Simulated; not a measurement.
`CC(N)O` + `SS` → `NC(O)SS` + CH₄  (substitution at a C–C bond)

Gas-phase electronic energies from the program, PBE0-D4/def2-TZVP geometries. CBS: MP2 limit from def2 TZ/QZ plus the TZ coupled-cluster correction, frozen cores. This one scheme is used for every species. Functionals use def2-TZVPP. One conformer a species, not always the lowest.

```tsv
level	ΔE (kcal/mol)	difference from CCSD(T)/CBS
LDA (SPW92)	-6.1	-3.0
CAM-B3LYP-D4	-3.1	0.0
ωB97X-V	-3.0	0.1
ωB97M-V	-3.4	-0.3
BLYP	-3.5	-0.4
r2SCANh	-4.5	-1.4
r2SCAN0	-3.8	-0.7
CCSD/def2-SVP	-0.8	2.3
HF/CBS(def2)	1.7	4.8
MP2/CBS(def2)	-4.6	-1.5
CCSD(T)/CBS	-3.1	0
```

Largest T1 diagnostic among the species: 0.012.

From r2SCAN to r2SCAN0 (25 % exact exchange), in def2-TZVPP and without D4, ΔE moves by +1.3 kcal/mol. Leaving LDA and LC-ωPBE aside and taking each functional with its dispersion term where it has one, the values, not all of them listed here, spread over 3.8 kcal/mol, from revPBE-D4 to ωB97X-V. LDA lies −1.2 kcal/mol from PBE without D4. At CCSD(T), def2-SVP lies +1.2 kcal/mol from the extrapolated value and def2-TZVPP +0.4 kcal/mol.

CCSD(T)/CBS has its own doubt, a few kJ/mol and more with outer-core shells, so smaller differences from it don't rank the levels.

Wall-clock times of runs on species here (4 to 11 atoms): revPBE-D4/def2-TZVPP single point (4 runs), 0.25 to 9 s each; PBE0-D4/def2-TZVP vibrational analysis (4 runs), 1.7 s to 6.7 min each. They ran on 2 to 4 threads of Arm Neoverse V2 (where recorded). Some hosts were shared, and the program was a development build.
